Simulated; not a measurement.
Input for the program: R-PBE/def2-TZVPPD on CH6Si (SMILES C[SiH3]) with ghost functions, monomers drawn apart or pushed together. Files ending in .json are basis or fitting sets from the Basis Set Exchange.

Input:
```yaml
crystal:
  periodic: [false, false, false]
  atoms:
    - {symbol: C, position_ang: [-0.70670691, -1.11404504, 3.36983511]}
    - {symbol: Si, position_ang: [0.15931830, 0.53641959, 3.17291375]}
    - {symbol: H, position_ang: [-0.71084831, -1.65860079, 2.42472640]}
    - {symbol: H, position_ang: [-1.74128815, -0.97442176, 3.68850343]}
    - {symbol: H, position_ang: [-0.20354155, -1.73018753, 4.11722639]}
    - {symbol: H, position_ang: [1.56600294, 0.34645933, 2.74123276]}
    - {symbol: H, position_ang: [0.16646621, 1.28139455, 4.45634013]}
    - {symbol: H, position_ang: [-0.52429920, 1.37352531, 2.15650835]}
basis:
  gaussian:
    orbitals: def2-TZVPPD.json
    ghost_atoms:
      - {symbol: C, position_ang: [0.50698490, -0.51613621, 0.12668208]}
      - {symbol: O, position_ang: [1.02715108, 0.04598754, -0.69681526]}
hamiltonian:
  xc: {name: PBE}
scf: {lower_state_search: off}
```

Q: What total energy does the run end on?

A: -331.0088 hartree.
